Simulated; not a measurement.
Reaction (atomization): `CC1(S)C=N1` → 3 C• + 5 H• + N• + S•

Gas-phase electronic energies from the program, PBE0-D4/def2-TZVP geometries. CCSD(T)/CBS adds triple-zeta CCSD(T) − MP2 to the extrapolated MP2 energy (def2 sets, frozen cores). This one scheme is used for every species, atoms too. Functionals use def2-TZVPP. B3LYP here is the variant with VWN-RPA as its local correlation; programs differ in this. Open shells (•) are unrestricted, without spin–orbit coupling. Spin–orbit coupling would lower the free atoms: a little for C, S. Each species was taken in one conformer, which may not be the lowest.

**Question.** What is ΔE at CCSD(T)/CBS? (Estimate.)

**Answer.** The calculation gave: +40.05 eV.

**Question.** What do these levels give: PBE-D4, ωB97X-V, ωB97M-V, PBE, r2SCAN, PBE0, B3LYP, HF/def2-TZVPP, CCSD/def2-TZVPP, CCSD(T)/def2-TZVPP, MP2/CBS(def2), CCSD/CBS(def2)? (Best estimate.)

**Answer.** The calculation gave: PBE-D4 41.75, ωB97X-V 40.35, ωB97M-V 40.38, PBE 41.52, r2SCAN 40.22, PBE0 40.45, B3LYP 39.79, HF/def2-TZVPP 27.34, CCSD/def2-TZVPP 38.01, CCSD(T)/def2-TZVPP 38.87, MP2/CBS(def2) 41.01, CCSD/CBS(def2) 39.19 eV.

Largest T1 diagnostic among the species: 0.012.

From PBE to PBE0 (25 % exact exchange), in def2-TZVPP and without D4, ΔE moves by −1.07 eV: exact exchange takes away binding that semilocal exchange gives to molecules. The D4 term adds +0.37 eV with B3LYP and +0.19 eV with PBE0; it sums over pairs of atoms, weighted by their polarisabilities, and B3LYP, whose exchange is more repulsive, gets the larger term.

For atomizations the MP2-based limit and the directly extrapolated one differ by several kJ/mol either way, and by 10 to 25 for some Ge, Se and Sn compounds, so smaller differences from it don't rank the levels.

Wall-clock times of runs on species here (10 atoms): PBE-D4/def2-TZVPP single point, 1.8 s; PBE0-D4/def2-TZVPP single point, 1.9 s; wB97X-V/def2-TZVPP single point, 5.5 s; wB97M-V/def2-TZVPP single point, 7.5 s; PBE0-D4/def2-TZVP relaxation, 18 s; CCSD(T)/def2-TZVPP single point, 74 s. They ran on 4 threads of Arm Neoverse V2. The hosts were shared with other jobs. The program was a development build.
